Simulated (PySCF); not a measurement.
# The first ionisation energy along the halogens

All values are computed (PySCF 2.14, energy differences of UHF-based or UKS calculations, no spin-orbit coupling). Values in eV. The last column holds reference values (NIST; (s) semi-empirical, (t) theoretical, else measured). Unmarked ones compare directly (S terms, centres of terms, or small fine structure); those marked * lie between the lowest fine-structure levels and include a spin-orbit shift.

| element | configurations | CCSD (valence and next inner shell) | CCSD(T) (valence and next inner shell) | PBE0 | r2SCAN | CCSD (valence) | CCSD(T) (valence) | reference |
| --- | --- | --- | --- | --- | --- | --- | --- | --- |
| F (x2c-TZVPPall with one added diffuse shell each of s, p, d type, spin-free X2C) | [He] 2s2 2p5 → [He] 2s2 2p4 | 17.139 | 17.190 | 17.429 | 17.521 | 17.131 | 17.182 | 17.427 |
| Br (x2c-TZVPPall with one added diffuse shell each of s, p, d type, spin-free X2C) | [Ar] 3d10 4s2 4p5 → [Ar] 3d10 4s2 4p4 | 11.563 | 11.604 | 11.799 | 11.862 | n/a | n/a | 11.844 |
| I (x2c-TZVPPall with one added diffuse shell each of s, p, d, f type, spin-free X2C) | [Kr] 4d10 5s2 5p5 → [Kr] 4d10 5s2 5p4 | 10.369 | 10.416 | 10.576 | 10.598 | 10.326 | 10.362 | 10.519 |
| At (x2c-TZVPPall with one added diffuse shell each of s, p, d, f type, spin-free X2C) | [Xe] 4f14 5d10 6s2 6p5 → [Xe] 4f14 5d10 6s2 6p4 | n/a | n/a | 9.986 | 9.953 | 9.730 | 9.767 | 9.318 * |

Fill in the row of Cl (x2c-TZVPPall with one added diffuse shell each of s, p, d type, spin-free X2C) ([Ne] 3s2 3p5 → [Ne] 3s2 3p4).

CCSD (valence and next inner shell) 12.685; CCSD(T) (valence and next inner shell) 12.730; PBE0 12.947; r2SCAN 13.000; CCSD (valence) 12.680; CCSD(T) (valence) 12.724; reference 12.974 (eV).

For At a determinant mixes LS terms or the coupling is close to jj, so these rows are model values.

"Valence" correlates the outer s and p shells and, in groups 3 to 12 and the f block, the outer d or f shell, open or full, or the next shell where the ion has no valence electron left; the wider scheme adds the next inner shell.
